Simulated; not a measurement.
Job for the program: U-CCSD(T)/cc-pVDZ on LiH, a point of a bond scan (R = 6.363 Å).

Input:
```yaml
crystal:
  periodic: [false, false, false]
  atoms:
    - {symbol: Li, position_ang: [-0.00000000, -0.00000000, -0.39767504]}
    - {symbol: H, position_ang: [0.00000000, 0.00000000, 5.96512560]}
basis:
  gaussian:
    orbitals: cc-pVDZ
correlation: {method: ccsd_t, electrons: outside_noble_gas}
scf: {omitted_lower_state_checks: [cluster_reference]}
magnetization: {spin_polarized: true, initial_magnetization: 0}
```

The log:

```
Functional definition: HF
[...]
these checks for a lower state are left out or cut short: cluster_reference
integrals: 0.00 GiB planned
172 factors; integrals over basis functions are off by at most 6.9e-4 eV
mean field: 0.04 GiB planned
mean field evaluation 1: about -211.0582 eV, gradient 6.2e0 eV
mean field evaluation 2: about -211.0582 eV, gradient 6.2e0 eV
mean field evaluation 4: about -210.7685 eV, gradient 8.1e0 eV
mean field evaluation 8: about -212.4962 eV, gradient 3.6e-1 eV
mean field evaluation 16: about -213.0195 eV, gradient 3.2e0 eV
mean field evaluation 32: about -215.8329 eV, gradient 9.4e-6 eV
mean field evaluation 64: about -212.5050 eV, gradient 4.0e-3 eV
mean field -215.83291206 eV, -7.9317132214 hartree, gradient 2.6e-6 eV, S^2 0.999822; 6 other end points of the search recorded, 0 dependent functions left out
1 core orbitals not correlated
reference -215.83291206 eV, -7.9317132214 hartree; 1, 1 occupied and 17, 17 virtual orbitals, 172 factors
second order -0.00011585 eV of doubles, -0.00000000 eV of singles
coupled cluster: 0.04 GiB planned
cycle   1  -0.00014966 eV  change   -3.4e-5 eV  update   8.7e-4
cycle   2  -0.00017927 eV  change   -3.0e-5 eV  update   4.6e-4
cycle   3  -0.00018488 eV  change   -5.6e-6 eV  update   2.0e-4
cycle   4  -0.00018317 eV  change    1.7e-6 eV  update   7.7e-5
cycle   5  -0.00018428 eV  change   -1.1e-6 eV  update   5.3e-5
cycle   6  -0.00018427 eV  change    4.9e-9 eV  update   3.2e-5
cycle   7  -0.00018448 eV  change   -2.1e-7 eV  update   2.7e-5
cycle   8  -0.00018463 eV  change   -1.5e-7 eV  update   2.4e-5
cycle   9  -0.00018469 eV  change   -6.1e-8 eV  update   2.2e-5
cycle  10  -0.00018472 eV  change   -2.8e-8 eV  update   2.2e-5
cycle  11  -0.00018474 eV  change   -2.1e-8 eV  update   2.2e-5
cycle  12  -0.00018476 eV  change   -2.1e-8 eV  update   2.2e-5
cycle  13  -0.00018488 eV  change   -1.2e-7 eV  update   2.2e-5
cycle  14  -0.00018560 eV  change   -7.2e-7 eV  update   2.2e-5
cycle  15  -0.00018648 eV  change   -8.8e-7 eV  update   2.2e-5
cycle  16  -0.00019000 eV  change   -3.5e-6 eV  update   2.2e-5
cycle  17  -0.00020169 eV  change   -1.2e-5 eV  update   2.2e-5
cycle  18  -0.00027478 eV  change   -7.3e-5 eV  update   2.2e-5
cycle  19  -0.00057963 eV  change   -3.0e-4 eV  update   2.0e-5
cycle  20  -0.00048989 eV  change    9.0e-5 eV  update   9.5e-6
cycle  21  -0.00068055 eV  change   -1.9e-4 eV  update   1.0e-5
cycle  22  -0.00061573 eV  change    6.5e-5 eV  update   8.0e-6
cycle  23  -0.00060063 eV  change    1.5e-5 eV  update   9.5e-7
cycle  24  -0.00061452 eV  change   -1.4e-5 eV  update   2.1e-6
cycle  25  -0.00061411 eV  change    4.1e-7 eV  update   5.4e-7
cycle  26  -0.00061868 eV  change   -4.6e-6 eV  update   5.7e-7
cycle  27  -0.00061915 eV  change   -4.6e-7 eV  update   1.2e-7
coupled cluster: 0.04 GiB planned
perturbative correction 0.00000000 eV, 0.0000000000 hartree
WARN: these amplitudes may be one of several solutions (largest doubles amplitude 0.75, level shift 0.00 eV)
Total energy: -215.83353121 eV, -7.9317359746 hartree
Checks for a lower state left out: cluster_reference
```

Self-consistency was reached. Its determinant has ⟨S²⟩ = 1.00, a mixture of spin states.

Warnings raised: other roots.

Cost: about 0.6 core-seconds (a rough figure).
